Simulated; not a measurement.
Input file:

```yaml
crystal:
  periodic: [false, false, false]
  atoms:
    - {symbol: N, position_ang: [0.000000, -0.142865, 1.404965]}
    - {symbol: Mg, position_ang: [0.000000, 0.049636, -0.885962]}
    - {symbol: H, position_ang: [0.000000, 0.788397, 1.839779]}
basis:
  gaussian: {orbitals: 6-31G, point_charges: [{charge: 0.50, position_ang: [4.700, -0.783, 0.171]}]}
correlation: {active_space: {ras: {orbitals: [4, 0, 14], electrons: 8, max_holes: 3, max_particles: 3}, fixed_orbitals: true}}
```

```sh
$ dft run in.yaml --threads 1 --pin off --events-out ev --progress --plain --max-ram 2393MiB
```

The program prints:

```
296 factors; integrals over basis functions are off by at most 3.0e-4 eV
mean field evaluation 1: about -6916.2621 eV, gradient 4.6e1 eV
mean field evaluation 2: about -6916.2680 eV, gradient 4.6e1 eV
mean field evaluation 4: about -6923.0886 eV, gradient 7.2e0 eV
mean field evaluation 8: about -6924.0852 eV, gradient 3.5e-1 eV
mean field evaluation 16: about -6924.0949 eV, gradient 1.2e-6 eV
mean field evaluation 32: about -6924.0885 eV, gradient 9.1e-1 eV
mean field evaluation 64: about -6924.0412 eV, gradient 1.5e0 eV
mean field -6924.09490097 eV, -254.4557942907 hartree, gradient 2.3e-6 eV, S^2 0.000000; 8 other end points of the search recorded, 0 dependent functions left out
reference -6924.09490097 eV, -254.4557942907 hartree; 10, 10 occupied and 14, 14 virtual orbitals, 296 factors
state -6928.51576313 eV, -254.6182579785 hartree
Total energy: -6928.51576313 eV, -254.6182579785 hartree
```

Ran on 1 thread of Arm Neoverse V2, shared host: 0.6 s wall, 0.18 GiB peak host memory.
